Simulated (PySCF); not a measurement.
# triplet C2Si at 6 levels

Wanted: a comparison of 6 runs (U-r2SCAN/def2-TZVP, UBHLYP/def2-TZVP, UBLYP/def2-TZVP, UM06-L/def2-TZVP, UPBE/def2-TZVP, USVWN5/def2-TZVP) of triplet C2Si. 

The results are computed with PySCF 2.14.0.

1 further run of the same task is left out (set aside as unsound or not needed).

## 1. The molecule

C2Si has 3 atoms, charge 0, and is taken as a triplet. Geometry: relaxed at GFN2-xTB. That shape belongs to the parent species and isn't relaxed for this state.

Bond lengths: C1–C2 1.259 Å, C2–Si3 1.781 Å. Angles: C1–C2–Si3 180.0°.

## 2. The energy at U-r2SCAN/def2-TZVP (run 1)

run.py reads:

```python
from pyscf import gto, dft

molecule = gto.M(
    atom='C -1.111830 0.737510 -0.522770; C -0.135170 0.089220 -0.063600; Si 1.247000 -0.826740 0.586370',
    verbose=4,
    max_memory=1860,
    charge=0,
    spin=2,
    basis='def2-tzvp',
)

mf = dft.UKS(molecule)
mf.xc = 'r2scan'
mf.grids.level = 5
mf.conv_tol = 1e-10
mf.kernel()
if not mf.converged:
    mf = mf.newton().run(mf.mo_coeff, mf.mo_occ)

e_tot = mf.e_tot
print('E = %.10f Eh' % e_tot)
```

Command:

```bash
$ OMP_NUM_THREADS=1 python run.py
```

Log:

```text
PySCF version 2.14.0

[... 73 lines left out ...]
[... the frontier-level lines of each cycle are left out ...]
[... 23 lines left out ...]
[... 23 lines left out ...]
[... 23 lines left out ...]
[... 1 line left out ...]
cycle= 16 E= -365.413012680549  delta_E= -1.6e-10  |g|= 6.77e-06  |ddm|= 1.83e-05


cycle= 17 E= -365.413012680587  delta_E= -3.87e-11  |g|= 2.43e-06  |ddm|= 1.14e-05


Extra cycle  E= -365.41301268058  delta_E= 6.99e-12  |g|= 4.21e-06  |ddm|= 6.51e-06
converged SCF energy = -365.41301268058  <S^2> = 2.0797092  2S+1 = 3.052677
E = -365.4130126806 Eh
```

Run time: 69 s. Hardware: 1 thread of Arm Neoverse V1, shared host; peak memory 0.54 GiB.

## 3. The energy at UBHLYP/def2-TZVP (run 2)

job.py reads:

```python
from pyscf import gto, dft

mol = gto.Mole()
mol.atom = 'C -1.111830 0.737510 -0.522770; C -0.135170 0.089220 -0.063600; Si 1.247000 -0.826740 0.586370'
mol.basis = 'def2-tzvp'
mol.verbose = 3
mol.max_memory = 1860
mol.spin = 2
mol.build()

mf = dft.UKS(mol)
mf.xc = 'bhandhlyp'
mf.conv_tol = 1e-10
mf.grids.level = 5
mf.kernel()
if not mf.converged:
    mf = mf.newton().run(mf.mo_coeff, mf.mo_occ)

energy = mf.e_tot
print('E(%s) = %.9f' % ('BHLYP', energy))
```

Command:

```bash
$ OMP_NUM_THREADS=1 python job.py
```

Log:

```text
WARN: HOMO -0.11513021190942 >= LUMO -0.273857634357384

converged SCF energy = -365.436132446283  <S^2> = 2.1019342  2S+1 = 3.0672034
E(BHLYP) = -365.436132446
```

Wall time 28 s (1 thread of Arm Neoverse V1, shared host); peak memory 0.49 GiB.

## 4. The energy at UBLYP/def2-TZVP (run 3)

input.py reads:

```python
from pyscf import gto, dft

mol = gto.Mole()
mol.atom = '''
C     -2.101054     1.393692    -0.987892
C     -0.255434     0.168601    -0.120187
Si     2.356488    -1.562312     1.108079
'''
mol.verbose = 3
mol.basis = 'def2-tzvp'
mol.max_memory = 1860
mol.unit = 'bohr'
mol.spin = 2
mol.build()

ks = dft.UKS(mol)
ks.xc = 'blyp'
ks.grids.level = 5
ks.conv_tol = 1e-10
ks.kernel()
if not ks.converged:
    ks = ks.newton().run(ks.mo_coeff, ks.mo_occ)

e_tot = ks.e_tot
print('Final energy', e_tot)
```

Command:

```bash
$ OMP_NUM_THREADS=1 python input.py
```

Log:

```text
WARN: HOMO -0.140783251208739 >= LUMO -0.270765048607906

WARN: HOMO -0.166938039502938 >= LUMO -0.211765953825815

WARN: HOMO -0.169804393013075 >= LUMO -0.235307056682834

WARN: HOMO -0.164550759296603 >= LUMO -0.228469408215023

WARN: HOMO -0.161939670883836 >= LUMO -0.233082731864616

WARN: HOMO -0.164180631550568 >= LUMO -0.233118669337298

WARN: HOMO -0.16389654652539 >= LUMO -0.233278419473564

WARN: HOMO -0.163507589474241 >= LUMO -0.232745429973168

WARN: HOMO -0.163550078778596 >= LUMO -0.232800887925734

WARN: HOMO -0.16355117152286 >= LUMO -0.232790254246162

WARN: HOMO -0.163553335066745 >= LUMO -0.232788740267232

WARN: HOMO -0.163555497737645 >= LUMO -0.232788375220274

WARN: HOMO -0.163555049163006 >= LUMO -0.232788257163882

WARN: HOMO -0.163555067418467 >= LUMO -0.232788543869489

converged SCF energy = -365.477675955827  <S^2> = 2.0188785  2S+1 = 3.0125594
Final energy -365.47767595582735
```

Wall time 22 s (1 thread of Arm Neoverse V1, shared host); peak memory 0.49 GiB.

Runs 4 to 5 aren't shown in full; the table further down has their settings and results.

## 5. The energy at USVWN5/def2-TZVP (run 6)

calc.py reads:

```python
from pyscf import gto, dft

system = gto.M(
    atom=[
    ('C', (-1.111830, 0.737510, -0.522770)),
    ('C', (-0.135170, 0.089220, -0.063600)),
    ('Si', (1.247000, -0.826740, 0.586370)),
],
    basis='def2-tzvp',
    verbose=4,
    spin=2,
    max_memory=1860,
)

ks = dft.UKS(system)
ks.xc = 'svwn'
ks.grids.level = 5
ks.conv_tol = 1e-10
ks.kernel()
if not ks.converged:
    ks = ks.newton().run(ks.mo_coeff, ks.mo_occ)

energy = ks.e_tot
print('Final energy', energy)
```

Command:

```bash
$ OMP_NUM_THREADS=1 python calc.py
```

Log:

```text
PySCF version 2.14.0

[... 56 lines left out ...]
[... the frontier-level lines of each cycle are left out ...]
[... 33 lines left out ...]
[... 29 lines left out ...]
[... 29 lines left out ...]
[... 29 lines left out ...]
[... 1 line left out ...]
cycle= 22 E= -363.625374580393  delta_E= -1.14e-10  |g|= 1.32e-06  |ddm|= 0.000158


cycle= 23 E= -363.625374580394  delta_E= -1.02e-12  |g|= 1.71e-07  |ddm|= 1.35e-05


Extra cycle  E= -363.625374580394  delta_E= 2.27e-13  |g|= 1.33e-06  |ddm|= 1.59e-05
converged SCF energy = -363.625374580394  <S^2> = 2.0169003  2S+1 = 3.0112458
Final energy -363.62537458039355
```

It took 22 s on 1 thread of Arm Neoverse V1, shared host; peak memory 0.32 GiB.

## 6. Overview of the runs

```
run               level  energy (Eh)  dipole moment (D)  HOMO energy (eV)   ⟨S²⟩  wall time
  1  U-r2SCAN/def2-TZVP  -365.413013               0.43             -4.93  2.080       69 s
  2    UBHLYP/def2-TZVP  -365.436132               0.28             -6.33  2.102       28 s
  3     UBLYP/def2-TZVP  -365.477676               1.49             -4.45  2.019       22 s
  4    UM06-L/def2-TZVP  -365.468302               0.41             -4.61  2.058       61 s
  5      UPBE/def2-TZVP  -365.243230               1.27             -4.69  2.024       21 s
  6    USVWN5/def2-TZVP  -363.625375               1.55             -4.72  2.017       22 s
```

## 7. Outcome

```
                                 quantity          value
                      run 6: total energy  -363.62537 Eh
                     run 6: dipole moment         1.55 D
run 6: HOMO energy (highest over α and β)       -4.72 eV
                              run 6: ⟨S²⟩          2.017
```

In words: The dipole moment (its size) runs from 0.28 D (UBHLYP/def2-TZVP) to 1.55 D (USVWN5/def2-TZVP). Totals of different functionals can't be ranked against each other. Spin contamination of the reference: run 2 ⟨S²⟩ = 2.10. All runs together took 3.7 min, the longest 69 s.
